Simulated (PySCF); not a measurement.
**HNO3 (peroxynitrous acid) at revPBE/6-311+G(d,p)**

What is the energy change on altering one bond length of HNO3 (peroxynitrous acid) at revPBE/6-311+G**? Input form: a Python script.

The results are computed with PySCF 2.14.0.

1 further run of the same task is left out (set aside as unsound or not needed). Runs told in other sessions of the task aren't counted.

### Step 1. The structure to begin with

The species is HNO3 (5 atoms), meant as a singlet with charge 0. SMILES: `O=NOO`. The shape is that of a GFN2-xTB optimisation. This is one conformer, not always the lowest.

Bond lengths: O1–N2 1.201 Å, N2–O3 1.273 Å, O3–O4 1.436 Å, O4–H5 0.984 Å. Angles: O1–N2–O3 119.9°, N2–O3–O4 119.3°, O3–O4–H5 102.4°.

### Step 2. The energy at revPBE/6-311+G(d,p)

Input file run.py:

```python
from pyscf import gto, dft

molecule = gto.Mole()
molecule.atom = '''
O      0.065910    -0.913420     1.047340
N     -0.887330    -0.616080     0.379900
O     -0.768700     0.249290    -0.545570
O      0.510450     0.860430    -0.776300
H      1.079670     0.419780    -0.105350
'''
molecule.charge = 0
molecule.basis = '6-311+g**'
molecule.verbose = 3
molecule.spin = 0
molecule.max_memory = 1860
molecule.build()

myscf = dft.RKS(molecule)
myscf.xc = 'revpbe'
myscf.conv_tol = 1e-10
myscf.grids.level = 5
myscf.kernel()
if not myscf.converged:
    myscf = myscf.newton().run(myscf.mo_coeff, myscf.mo_occ)

e_tot = myscf.e_tot
print('E(%s) = %.9f' % ('REVPBE', e_tot))
```

The run is started by

```console
OMP_NUM_THREADS=1 python run.py
```

The program printed:

```text
converged SCF energy = -280.865241903131
E(REVPBE) = -280.865241903
```

Wall time 15 s (1 thread of Arm Neoverse V2, shared host); peak memory 0.46 GiB.

### Step 3. The distorted shape, same level

Input file job.py:

```python
from pyscf import gto, dft

mol = gto.M(
    atom='''
O     -1.083990    -2.303519     2.197179
N     -2.885353    -1.741628     0.935900
O     -2.661175    -0.106316    -0.812985
O      0.964611     1.625977    -1.466994
H      2.040281     0.793269    -0.199083
''',
    unit='bohr',
    basis='6-311+g**',
    spin=0,
    max_memory=1860,
    charge=0,
    verbose=3,
)

myscf = dft.RKS(mol)
myscf.xc = 'revpbe'
myscf.conv_tol = 1e-10
myscf.grids.level = 5
myscf.kernel()
if not myscf.converged:
    myscf = myscf.newton().run(myscf.mo_coeff, myscf.mo_occ)

e_tot = myscf.e_tot
print('Final energy', e_tot)
```

The run is started by

```console
OMP_NUM_THREADS=1 python job.py
```

The program printed:

```text
converged SCF energy = -280.843244361823
Final energy -280.8432443618234
```

Run time: 17 s. Hardware: 1 thread of Arm Neoverse V2, shared host; peak memory 0.46 GiB.

### Step 4. Results

Level: revPBE/6-311+G**.

```
                                                         quantity          value
                                        first shape: total energy  -280.86524 Eh
                                       first shape: dipole moment         0.86 D
                                         first shape: HOMO energy       -7.29 eV
                                         first shape: LUMO energy       -3.52 eV
                                       first shape: HOMO–LUMO gap        3.78 eV
                                    distorted shape: total energy  -280.84324 Eh
                                   distorted shape: dipole moment         1.95 D
                                     distorted shape: HOMO energy       -7.21 eV
                                     distorted shape: LUMO energy       -6.56 eV
                                   distorted shape: HOMO–LUMO gap        0.65 eV
energy change with the O3–O4 bond stretched from 1.436 to 2.154 Å       0.599 eV
```

One bond (distorted shape) is far stretched, which a spin-restricted single reference describes badly; a broken-symmetry solution may lie lower. With the O3–O4 bond stretched from 1.436 to 2.154 Å the energy rises by 0.60 eV (13.8 kcal/mol). The first shape isn't relaxed at this level, so the change isn't measured from a minimum. A restricted reference can't describe the breaking bond well at this length. Mulliken charges (first shape) run from -0.26 on N2 to +0.30 on O3; in a basis this large or diffuse they mean little.
